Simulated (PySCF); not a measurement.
# triplet SO2F2: levels of theory compared

Aim: a comparison of 6 runs (UHF/STO-3G, UHF/3-21G, UB3LYP/6-31G*, UB2PLYP/6-311+G**, UBHLYP/6-311+G**, USCS-MP2/6-311+G**) of triplet SO2F2. The job is set up through a Python script.

The calculation is run with PySCF 2.14.0.

1 further run of the same task is left out (set aside as unsound or not needed). Runs told in other sessions of the task aren't counted.

## (1) Starting point

SO2F2: 5 atoms, total charge 0, spin state triplet. As SMILES of the parent species, `O=S(=O)(F)F`. The coordinates come from a PBE0-D4/def2-TZVP relaxation. That shape belongs to the parent species and isn't relaxed for this state.

Bond lengths: O1–S2 1.404 Å, S2–O3 1.404 Å, S2–F4 1.539 Å, S2–F5 1.539 Å. Angles: O1–S2–O3 124.9°, O1–S2–F4 108.1°, O1–S2–F5 108.1°, O3–S2–F4 108.1°, O3–S2–F5 108.1°, F4–S2–F5 95.6°.

## (2) The energy at UHF/STO-3G (run 1)

Contents of input.py:

```python
from pyscf import gto

system = gto.M(
    atom=[
    ('O', (-0.388200, -0.151100, 1.421700)),
    ('S', (0.070900, -0.096900, 0.095900)),
    ('O', (1.129600, -0.862200, -0.418700)),
    ('F', (-1.140900, -0.267600, -0.837400)),
    ('F', (0.328600, 1.377800, -0.261400)),
],
    verbose=3,
    max_memory=1860,
    basis='sto-3g',
    spin=2,
)

mf = system.UHF()
mf.conv_tol = 1e-10
mf.kernel()
if not mf.converged:
    mf = mf.newton().run(mf.mo_coeff, mf.mo_occ)

e_tot = mf.e_tot
print('Final energy', e_tot)
```

Launch:

```sh
$ OMP_NUM_THREADS=1 python input.py
```

The log of the run:

```text
WARN: HOMO 0.15253309437927 >= LUMO -0.480597950222244

converged SCF energy = -736.14665691663  <S^2> = 2.1735631  2S+1 = 3.1135595
Final energy -736.1466569166303
```

It took 0.76 s on 1 thread of Arm Neoverse V2, shared host; peak memory 0.12 GiB.

## (3) A single-point energy at UHF/3-21G (run 2)

Contents of job.py:

```python
from pyscf import gto

mol = gto.Mole()
mol.atom = '''
O       -0.388200      -0.151100       1.421700
S        0.070900      -0.096900       0.095900
O        1.129600      -0.862200      -0.418700
F       -1.140900      -0.267600      -0.837400
F        0.328600       1.377800      -0.261400
'''
mol.spin = 2
mol.verbose = 3
mol.max_memory = 1860
mol.basis = '3-21g'
mol.build()

calc0 = mol.UHF()
calc0.conv_tol = 1e-10
calc0.kernel()
if not calc0.converged:
    calc0 = calc0.newton().run(calc0.mo_coeff, calc0.mo_occ)

etot = calc0.e_tot
print('E(%s) = %.9f' % ('HF', etot))
```

Launch:

```sh
$ OMP_NUM_THREADS=1 python job.py
```

The log of the run:

```text
WARN: HOMO 0.116393737424614 >= LUMO -0.475277789140717

converged SCF energy = -741.637340504419  <S^2> = 2.0858707  2S+1 = 3.0567111
E(HF) = -741.637340504
```

It took 0.89 s on 1 thread of Arm Neoverse V2, shared host; peak memory 0.12 GiB.

Runs 3 to 5 aren't shown in full; the table further down has their settings and results.

## (4) The energy at USCS-MP2/6-311+G(d,p) (run 6)

Contents of run.py:

```python
from pyscf import gto, mp

mol = gto.M(
    atom='''
O       -0.388200      -0.151100       1.421700
S        0.070900      -0.096900       0.095900
O        1.129600      -0.862200      -0.418700
F       -1.140900      -0.267600      -0.837400
F        0.328600       1.377800      -0.261400
''',
    spin=2,
    basis='6-311+g**',
    verbose=4,
    charge=0,
    max_memory=1860,
)

mf = mol.UHF()
mf.conv_tol = 1e-10
mf.kernel()
if not mf.converged:
    mf = mf.newton().run(mf.mo_coeff, mf.mo_occ)

pt = mp.MP2(mf, frozen=9).run()
e_final = mf.e_tot + 1.2 * pt.e_corr_os + pt.e_corr_ss / 3
print('E = %.10f Eh' % e_final)
```

Launch:

```sh
$ OMP_NUM_THREADS=1 python run.py
```

The log of the run:

```text
PySCF version 2.14.0

[... 40 lines left out ...]
WARN: HOMO 0.0382928192303642 >= LUMO -0.478468163947461
[... 5 lines left out ...]
WARN: HOMO -0.214630295450021 >= LUMO -0.317859312193335
[... 5 lines left out ...]
WARN: HOMO -0.164021481011304 >= LUMO -0.22138802766483
[... 5 lines left out ...]
WARN: HOMO -0.165367068506839 >= LUMO -0.168859945355507
[... 134 lines left out ...]
converged SCF energy = -745.807664217168  <S^2> = 2.0652743  2S+1 = 3.0432051
[... 1 line left out ...]
******** <class 'pyscf.mp.ump2.UMP2'> ********
nocc = (np.int64(17), np.int64(15)), nmo = (109, 109)
frozen orbitals 9
E(UMP2) = -746.769050189961  E_corr = -0.961385972792494
E(SCS-UMP2) = -746.722412167617  E_corr = -0.914747950448836
E_corr(same-spin) = -0.275671404117872
E_corr(oppo-spin) = -0.685714568674621
E = -746.7224121676 Eh
```

Wall time 13 s (1 thread of Arm Neoverse V2, shared host); peak memory 0.43 GiB.

## (5) Overview of the runs

```
run                                level  integration grid  frozen core orbitals  energy (Eh)  dipole moment (D) of the reference  HOMO energy (eV)   ⟨S²⟩  wall time
  1                           UHF/STO-3G                 –                     –  -736.146657                                0.88             -0.22  2.174     0.76 s
  2                            UHF/3-21G                 –                     –  -741.637341                                0.71             -5.55  2.086     0.89 s
  3  UB3LYP/6-31G* (spherical functions)                 5                     –  -747.926530                                0.34             -1.92  2.010       30 s
  4                    UB2PLYP/6-311+G**                 5                     9  -747.680642                                0.00             -3.98  2.031       69 s
  5                     UBHLYP/6-311+G**                 5                     –  -747.892373                                0.07             -4.09  2.028       61 s
  6                   USCS-MP2/6-311+G**                 –                     9  -746.722412                                0.72             -4.99  2.065       13 s
```

## (6) Outcome

| quantity | value |
| --- | --- |
| run 6: total energy | -746.72241 Eh |
| run 6: dipole moment (Hartree–Fock density) | 0.72 D |
| run 6: HOMO energy (Hartree–Fock orbitals) (highest over α and β) | -4.99 eV |
| run 6: LUMO energy (Hartree–Fock orbitals) (lowest over α and β) | -3.42 eV |
| run 6: correlation energy (9 core orbitals frozen) | -914.7 mEh |
| run 6: ⟨S²⟩ of the reference determinant | 2.065 |

Over runs 1, 2, 3, 4, 5 the dipole moment (its size) runs from 0.00 D (UB2PLYP/6-311+G**) to 0.88 D (UHF/STO-3G). The two ends differ in method and basis. A double hybrid's value is that of its SCF part. Totals of different functionals can't be ranked against each other. In run 1 the basis is minimal, so the values are rough. Spin contamination of the reference: run 1 ⟨S²⟩ = 2.17. All runs together took 2.9 min, the longest 69 s.
